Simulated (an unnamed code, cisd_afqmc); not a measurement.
Barrier from CH2O (formaldehyde, SMILES C=O) + H (doublet) to the saddle point below; geometries are wB97X-D3(BJ)/def2-SVP stationary points, and the saddle point found need not be the lowest.
```
C
O 1 1.2305
H 1 1.1113 2 121.47
H 1 1.1113 3 116.87 2 177.98
H 2 1.5172 1 121.08 3 93.90
```
Charge 0, spin multiplicity 2.

Property: barrier height (electronic, no zero-point energy), in kcal/mol. UHF or UKS for unpaired electrons; spin-orbit terms are left out. The Monte Carlo rows (phaseless AFQMC, CISD trial, step 0.005/hartree) carry one-sigma bars that omit the constraint's bias. Outlying blocks are dropped, and bars are widened where a walk drifts. Over all cases where full CI ran beside it in this data, AFQMC minus full CI had a median of +0.1 mEh and passed +0.4 mEh in a tenth of the cases. CBS(X,Y): correlation extrapolated as X^-3, Hartree-Fock from the larger set (Q,5: extrapolated as (X+1)exp(-9√X)). A bracket is a step between two methods taken in the basis named. Functionals run without relativity, which enters their misses. '+ core + X2C': CCSD(T) terms for core correlation (cc-pwCVTZ) and scalar relativity (cc-pVTZ-DK). For partners of very few electrons the exact lower level stands in for a higher one. The UHF reference of CH3O (saddle point or complex, doublet) is spin-contaminated (<S^2> up to 0.20 over the pure value in the sets run).

CCSD(T)/CBS(cc-pVQZ,cc-pV5Z) + [AFQMC/CISD - CCSD(T)]/cc-pVTZ + core + X2C (unnamed code + cisd_afqmc) gives 9.7 ± 0.3 kcal/mol.

Task: What does PBE/def2-TZVPD (unnamed code) give here, and how do the other levels compare?

Result: PBE gives 3.0 kcal/mol, 6.7 kcal/mol below it. Differences of the others: wB97M-V/def2-TZVPD (unnamed code) -0.4; CCSD(T)/CBS(cc-pVQZ,cc-pV5Z) + core + X2C (unnamed code) 0.4 kcal/mol.
